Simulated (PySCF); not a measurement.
Compound: C5H6O.
Geometry (PBE0-D3(BJ)/def2-SVP, Å), atoms numbered from 1 in this order:
```xyz
12
C5H6O angstrom
C     -1.7106   -0.1363   -0.3808
C     -0.2746    0.0567   -0.0287
C      0.8022   -0.8763   -0.2154
C      1.9241   -0.2634    0.2541
O      1.6301    0.9673    0.7138
C      0.3042    1.1541    0.5410
H     -2.3038    0.7569   -0.1391
H     -1.8355   -0.3419   -1.4558
H     -2.1470   -0.9875    0.1657
H      0.7394   -1.8746   -0.6444
H      2.9656   -0.5673    0.3234
H     -0.0942    2.1122    0.8661
```

Computed with PySCF at PBE0/pcSseg-1 and wB97X-D/def2-SVPD, non-relativistic, on one gas-phase PBE0-D3(BJ)/def2-SVP geometry that isn't relaxed in the solvent. The solvent is an IEF-PCM continuum (Bondi radii, 1.10 Å for H, scaled by 1.2). Only the electrostatic response of the medium enters.

Gas phase at PBE0/pcSseg-1: HOMO -6.50 eV, LUMO 0.49 eV, dipole 0.92 D.

**Question.** What does the continuum do to the energy, the frontier levels and the dipole at PBE0/pcSseg-1 in cyclohexane, chloroform and acetone?

**Answer.** 
```json
{"solvent": "cyclohexane", "ε": "2.017", "E(solvent) − E(gas) (kcal/mol)": "-1.24", "polarisation term (kcal/mol)": "-1.29", "distortion of the solute (kcal/mol)": "0.05", "HOMO (eV)": "-6.51", "LUMO (eV)": "0.47", "dipole (D)": "1.02"}
{"solvent": "chloroform", "ε": "4.711", "E(solvent) − E(gas) (kcal/mol)": "-2.28", "polarisation term (kcal/mol)": "-2.44", "distortion of the solute (kcal/mol)": "0.16", "HOMO (eV)": "-6.53", "LUMO (eV)": "0.45", "dipole (D)": "1.11"}
{"solvent": "acetone", "ε": "20.49", "E(solvent) − E(gas) (kcal/mol)": "-3.07", "polarisation term (kcal/mol)": "-3.37", "distortion of the solute (kcal/mol)": "0.30", "HOMO (eV)": "-6.56", "LUMO (eV)": "0.42", "dipole (D)": "1.17"}
```

The first energy column is the sum of the next two and covers electrostatics alone. From cyclohexane to acetone the lowering changes by a factor 2.48, Onsager's factor (ε − 1)/(2ε + 1) by 2.30 and ε itself by 10.2.

**Question.** Which Hirshfeld charges (PBE0/pcSseg-1) respond most in acetone (means over atoms taken as equivalent)?

**Answer.** 
```json
{"atoms": "O5", "environment": "furan-type oxygen", "gas (e)": "-0.071", "solvent (e)": "-0.083", "change": "-0.012"}
{"atoms": "H11", "environment": "aromatic hydrogen", "gas (e)": "+0.063", "solvent (e)": "+0.071", "change": "+0.008"}
{"atoms": "H12", "environment": "aromatic hydrogen", "gas (e)": "+0.060", "solvent (e)": "+0.067", "change": "+0.007"}
{"atoms": "H10", "environment": "aromatic hydrogen", "gas (e)": "+0.055", "solvent (e)": "+0.062", "change": "+0.007"}
{"atoms": "C6", "environment": "aromatic CH next to a ring oxygen", "gas (e)": "-0.007", "solvent (e)": "-0.014", "change": "-0.007"}
{"atoms": "C4", "environment": "aromatic CH next to a ring oxygen", "gas (e)": "+0.002", "solvent (e)": "-0.004", "change": "-0.006"}
{"atoms": "C3", "environment": "aromatic CH carbon", "gas (e)": "-0.096", "solvent (e)": "-0.100", "change": "-0.004"}
{"atoms": "C2", "environment": "substituted aromatic carbon", "gas (e)": "-0.031", "solvent (e)": "-0.035", "change": "-0.004"}
```

Gas phase at wB97X-D/def2-SVPD: HOMO -8.33 eV, LUMO 2.12 eV, dipole 0.95 D.

**Question.** What does the continuum do to the energy, the frontier levels and the dipole at wB97X-D/def2-SVPD in chloroform and acetone?

**Answer.** 
```json
{"solvent": "chloroform", "ε": "4.711", "E(solvent) − E(gas) (kcal/mol)": "-2.17", "polarisation term (kcal/mol)": "-2.36", "distortion of the solute (kcal/mol)": "0.19", "HOMO (eV)": "-8.35", "LUMO (eV)": "2.10", "dipole (D)": "1.18"}
{"solvent": "acetone", "ε": "20.49", "E(solvent) − E(gas) (kcal/mol)": "-2.93", "polarisation term (kcal/mol)": "-3.29", "distortion of the solute (kcal/mol)": "0.36", "HOMO (eV)": "-8.38", "LUMO (eV)": "2.08", "dipole (D)": "1.26"}
```

**Question.** How does the static polarisability (wB97X-D/def2-SVPD, frozen core, with the continuum's full static response) change?

**Answer.** 
| medium | isotropic (au) | principal values (au) | ⟨r²⟩ of the electrons (bohr²) |
| --- | --- | --- | --- |
| gas | 59.7 | 42.6, 64.0, 72.4 | 512.9 |
| chloroform | 73.9 | 52.9, 80.7, 88.1 | 512.3 |
| acetone | 79.6 | 58.0, 87.4, 93.5 | 512.1 |

The isotropic value in acetone is 1.33 times the gas-phase one; no cavity-field correction is applied. ⟨r²⟩ is taken about the centre of nuclear charge.

The pairwise dispersion term of wB97X-D wasn't added to the energies; at a given geometry it leaves orbitals and properties as they are.

Wall-clock times with 12 atoms in the input: PBE0/pcSseg-1 NMR shielding (4 runs), 9.8 to 16 s each; TDDFT wB97X-D/def2-SVPD (3 runs), 16 to 61 s each. They ran on one thread of Arm Neoverse V1 (where recorded). Each time covers all that its run computed. Some hosts were shared, so the times are rough.
